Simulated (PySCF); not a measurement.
# Unknown compound

An unknown has the formula C₅H₈. Its calculated NMR data are:

1H NMR (400 MHz, computed): δ 5.85 (td, J = 3.1, 2.1 Hz, 1H), 5.78 (q, J = 2.5 Hz, 1H), 1.43 (m, 1H), 1.21 (m, 1H), 1.18 (d, J = 6.6 Hz, 3H), 0.62 (m, 1H).

13C{1H} NMR (computed): δ 146.2 (C), 109.3 (CH2), 20.6 (CH3), 14.0 (CH), 12.1 (CH2).

- spin–spin couplings from B3LYP/pcJ-1 (without the spin–dipole term)
- geometry: GFN2-xTB
- NMR shieldings at PBE0/pcSseg-1/GIAO
- run in PySCF 2.14
- isolated molecule, a single conformation, relativity neglected, equivalent nuclei averaged

Chemical shifts δ = σref − σ; TMS for 1H (σref 31.72) and 13C (σref 186.93), all at this level.

Task: Which of these isomers gave the spectra?
A. C=C1CCC1
B. C=C=C(C)C
C. C=C1C[C@@H]1C

Result: C. 

Rings plus π bonds: 2 (1 ring in the answer). 5 carbon signals for 5 carbons: no two carbons are equivalent. Carbon types of the structure: 1 × C, 1 × CH, 2 × CH2, 1 × CH3, which accounts for all hydrogens. δC 146.2: fully substituted alkene carbon; as expected for a trigonal carbon in a double bond. δC 109.3: terminal =CH2 carbon; the olefinic region. δC 14.0, 12.1: three-membered-ring carbon; carbons of three-membered rings are unusually shielded. δH 5.85, 5.78: hydrogen on a terminal =CH2 carbon; olefinic region. δH 1.43, 1.21, 0.62: hydrogen on a three-membered-ring carbon; cyclopropane-type protons are shielded by the ring.

The others: C=C1CCC1 would give 4 carbon signals, not 5; C=C=C(C)C would give 4 carbon signals, not 5.

Multiplet labels drop couplings under 1 Hz and merge nearly equal ones. Unscaled 3J(H,H) at this level run about 10 % above measured values. Shifts are as computed. Against solution values, carbons near 30 ppm lie about +3 ppm off and those near 130 ppm about +5 ppm. Of 1211 compounds with measured shifts, 218 miss one by over three times the rms of a fit or turn the order of signals round; such compounds aren't used in these exercises.

Wall time of the runs with 13 atoms in the input: PBE0/pcSseg-1 NMR shielding (3 runs), 8.3 to 9.6 s each; B3LYP/pcJ-1 indirect spin-spin coupling, 20 s. They ran on one thread (processor not recorded). This isn't a like-for-like benchmark.
